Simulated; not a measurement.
Pulling on the C1–C2 bond in C2H3N (SMILES CC#N) (multiplicity 1 held, fragments rigid). Energies count from the point at 1.454 Å.
Geometry at that point (charge 0, multiplicity 1):
```tsv
atom	x (Å)	y (Å)	z (Å)
C	-1.1737	0.0101	-0.0200
C	0.2804	-0.0024	0.0048
N	1.4296	-0.0123	0.0244
H	-1.5439	-0.7415	-0.7176
H	-1.5681	-0.2078	0.9728
H	-1.5355	0.9893	-0.3344
```

Restricted levels (R-, RO-) in cc, def2 and unpolarised 6-31G sets keep to the state of the molecule at rest. Unrestricted levels (U-) break spin symmetry where that is lower. Levels need not reach the same state.

Cores are frozen in the correlated methods.

Programs: an electronic-structure code.

Energies in eV.

| R (Å) | R-MP2/cc-pVDZ | U-SCS-MP2/cc-pVDZ | R-CCSD(T)/cc-pVDZ | R-CCSDT/cc-pVDZ | R-CCSDT(Q)/cc-pVDZ |
|---|---|---|---|---|---|
| 1.164 | 2.98 | 3.05 | 3.08 | 3.08 | 3.08 |
| 1.309 | 0.61 | 0.64 | 0.65 | 0.65 | 0.66 |
| 1.454 | 0.00 | 0.00 | 0.00 | 0.00 | 0.00 |
| 1.600 | 0.24 | 0.21 | 0.19 | 0.19 | 0.19 |
| 1.745 | 0.85 | 0.80 | 0.75 | 0.75 | 0.75 |
| 1.963 | 2.00 | 1.92 | 1.81 | 1.80 | 1.80 |
| 2.182 | 3.13 | 3.52 | 2.82 | 2.81 | 2.80 |
| 2.545 | 4.75 | 5.55 | 4.13 | 4.14 | 4.10 |
| 2.909 | 5.99 | 6.19 | 4.84 | 4.96 | 4.85 |
| 3.345 | 7.06 | 6.43 | 4.60 | 5.43 | 5.07 |
| 3.927 | 7.93 | 6.52 | 1.77 | 5.61 | 4.66 |
| 4.654 | 8.34 | 6.54 | -3.71 | 5.64 | 4.05 |

Doubts at one or more of the structures used: a restricted determinant that unrestricted orbitals would lower (R-MP2/cc-pVDZ, R-CCSD(T)/cc-pVDZ, R-CCSDT/cc-pVDZ, R-CCSDT(Q)/cc-pVDZ); a spin-contaminated determinant (U-SCS-MP2/cc-pVDZ); T1 above 0.05 (R-CCSD(T)/cc-pVDZ, R-CCSDT/cc-pVDZ, R-CCSDT(Q)/cc-pVDZ); other coupled-cluster roots lie near (R-CCSD(T)/cc-pVDZ, R-CCSDT/cc-pVDZ, R-CCSDT(Q)/cc-pVDZ).
